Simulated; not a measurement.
## Molecular dynamics of CH6AlN

The input (input.yaml):

```yaml
crystal:
  periodic: [false, false, false]
  atoms:
    - { symbol: C, position_ang: [-0.776011, 0.89378, -0.892253] }
    - { symbol: Al, position_ang: [0.575174, -0.365685, -0.252823] }
    - { symbol: "N", position_ang: [0.57376, -0.902584, 1.439444] }
    - { symbol: H, position_ang: [-1.394985, 0.438318, -1.684174] }
    - { symbol: H, position_ang: [-0.306171, 1.785389, -1.341089] }
    - { symbol: H, position_ang: [-1.455315, 1.238487, -0.096286] }
    - { symbol: H, position_ang: [1.718535, -0.968809, -1.180651] }
    - { symbol: H, position_ang: [1.239873, -1.554749, 1.83881] }
    - { symbol: H, position_ang: [-0.08626, -0.610448, 2.151921] }
basis:
  gaussian: { orbitals: def2-SVP }
hamiltonian:
  xc: pbe0
  dispersion: d4
md:
  timestep: 0.5
  n_steps: 150
  ensemble: nvt_langevin
  temperature: 300.0
  initial_velocities: maxwell_boltzmann
  seed: 503525
  friction: 0.005
```

Command:

```bash
$ dft run input.yaml --threads 1 --pin off --max-ram 2048MiB --backend cpu --events-out ev --progress --plain --runs-dir out
```

It starts from a relaxed structure.

Output, in part (step lines, the closing report, with atoms numbered from 0):

```
md step     0: t =     0.00 fs  T =   266.7 K  F+E_penalty+E_count = -9212.54909364 eV  E_kin = 0.310224 eV  (22 SCF iters)
md step     1: t =     0.50 fs  T =   269.9 K  F+E_penalty+E_count = -9212.54315721 eV  E_kin = 0.314010 eV  (23 SCF iters)
md step     2: t =     1.00 fs  T =   254.5 K  F+E_penalty+E_count = -9212.52689937 eV  E_kin = 0.296093 eV  (24 SCF iters)
md step     3: t =     1.50 fs  T =   236.9 K  F+E_penalty+E_count = -9212.50438508 eV  E_kin = 0.275538 eV  (24 SCF iters)
md step     4: t =     2.00 fs  T =   221.6 K  F+E_penalty+E_count = -9212.47917437 eV  E_kin = 0.257852 eV  (24 SCF iters)
md step     5: t =     2.50 fs  T =   204.4 K  F+E_penalty+E_count = -9212.45521637 eV  E_kin = 0.237812 eV  (23 SCF iters)
md step     6: t =     3.00 fs  T =   183.0 K  F+E_penalty+E_count = -9212.43669103 eV  E_kin = 0.212834 eV  (24 SCF iters)
md step     7: t =     3.50 fs  T =   178.9 K  F+E_penalty+E_count = -9212.42556081 eV  E_kin = 0.208115 eV  (24 SCF iters)
[... lines left out ...]
md step   147: t =    73.50 fs  T =   141.7 K  F+E_penalty+E_count = -9212.29464653 eV  E_kin = 0.164788 eV  (23 SCF iters)
md step   148: t =    74.00 fs  T =   134.6 K  F+E_penalty+E_count = -9212.28341154 eV  E_kin = 0.156545 eV  (23 SCF iters)
md step   149: t =    74.50 fs  T =   139.6 K  F+E_penalty+E_count = -9212.27466698 eV  E_kin = 0.162443 eV  (23 SCF iters)
md step   150: t =    75.00 fs  T =   134.1 K  F+E_penalty+E_count = -9212.26981254 eV  E_kin = 0.156056 eV  (23 SCF iters)
Total energy: -9212.26984088 eV, -338.5446723517 hartree
Atom 0 at    -0.800604     1.027867    -0.904693 Å, force     0.828160     0.306554     1.118723 eV/Å
Atom 1 at     0.450203    -0.402834    -0.383805 Å, force    -1.026167     1.065030     2.009650 eV/Å
Atom 2 at     0.794089    -0.775608     1.348268 Å, force     0.338138    -0.018641    -0.758820 eV/Å
Atom 3 at    -0.924836     0.798880    -1.941685 Å, force    -0.765403     0.097645    -1.237211 eV/Å
Atom 4 at    -0.241761     1.986599    -0.865001 Å, force     0.095015    -0.173323    -0.097415 eV/Å
Atom 5 at    -1.736221     1.253887    -0.361702 Å, force     0.044072    -0.493473    -0.251415 eV/Å
Atom 6 at     1.285948    -1.195363    -1.358413 Å, force     0.635209    -0.644043    -0.858578 eV/Å
Atom 7 at     1.633463    -1.332907     1.450604 Å, force     0.130893    -0.290554     0.220150 eV/Å
Atom 8 at     0.569568    -0.391439     2.257341 Å, force    -0.279917     0.150804    -0.145083 eV/Å
Dipole moment:     0.066393     0.045783     0.156371 e Å
```

The steps, from the saved trajectory:

| time (fs) | T (K) | potential energy less start (eV) |
| --- | --- | --- |
| 0 | 267 | 0.000 |
| 2.5 | 204 | 0.094 |
| 5 | 171 | 0.135 |
| 7.5 | 157 | 0.164 |
| 10 | 149 | 0.163 |
| 12.5 | 126 | 0.204 |
| 15 | 164 | 0.179 |
| 17.5 | 189 | 0.146 |
| 20 | 199 | 0.154 |
| 22.5 | 206 | 0.175 |
| 25 | 194 | 0.164 |
| 27.5 | 203 | 0.184 |
| 30 | 131 | 0.261 |
| 32.5 | 122 | 0.259 |
| 35 | 166 | 0.220 |
| 37.5 | 149 | 0.205 |
| 40 | 154 | 0.228 |
| 42.5 | 216 | 0.175 |
| 45 | 253 | 0.140 |
| 47.5 | 219 | 0.192 |
| 50 | 173 | 0.241 |
| 52.5 | 194 | 0.207 |
| 55 | 212 | 0.185 |
| 57.5 | 159 | 0.226 |
| 60 | 192 | 0.178 |
| 62.5 | 193 | 0.168 |
| 65 | 184 | 0.184 |
| 67.5 | 208 | 0.175 |
| 70 | 226 | 0.150 |
| 72.5 | 162 | 0.222 |
| 75 | 134 | 0.279 |

All steps were run. The mean temperature of the second half is 36 % below the set value. A run of 0.075 ps of so small a system gives no equilibrium averages.

The same pairs are bonded in the first frame and the last. Pairs count as bonded within 1.25 times the sum of covalent radii (0.12 Å more for H–H).

Last frame:

```xyz
9
Properties=species:S:1:pos:R:3
C -0.801 1.028 -0.905
Al 0.450 -0.403 -0.384
N 0.794 -0.776 1.348
H -0.925 0.799 -1.942
H -0.242 1.987 -0.865
H -1.736 1.254 -0.362
H 1.286 -1.195 -1.358
H 1.633 -1.333 1.451
H 0.570 -0.391 2.257
```

The run took 5.5 min on 1 thread of Arm Neoverse V1, on a shared host, peak memory 0.13 GiB.
